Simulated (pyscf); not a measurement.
ethane (H₃C–CH₃) + HS–ZnH → H₃C–CH₂–ZnH + H₂S, a four-centre exchange (singlet surface; C–H, S–Zn broken, C–Zn, H–S formed). Single points on ωB97X-D3(BJ)/def2-SVP structures (PySCF, gas phase). Energies in kcal/mol from the separated reactants.

Small-basis levels: PySCF, no dispersion term, spherical d functions. 

### Question
In single points B3LYP/6-31G*+LANL2DZ puts the saddle at 52.3 kcal/mol and the reaction energy at +34.7 kcal/mol. Should these be trusted to within a few kcal/mol? Compare with ωB97M-D3(BJ)/def2-TZVP.

### Answer
ωB97M-D3(BJ)/def2-TZVP gives ΔE‡ = 49.6 kcal/mol and ΔE = +31.7 kcal/mol. B3LYP/6-31G*+LANL2DZ lies 2.6 kcal/mol over it in the barrier and 3.0 kcal/mol over it in the reaction energy, so on this step the two levels agree to within a few kcal/mol. ωB97M-D3(BJ)/def2-TZVP has limits of its own. On the product side the descent ends in a complex, 6.7 kcal/mol under the separated species and 21.9 kcal/mol under the saddle at ωB97X-D3(BJ)/def2-TZVP. One saddle was located; it need not be the lowest between these sides. In the def2 sets elements up to Kr have no core potential.
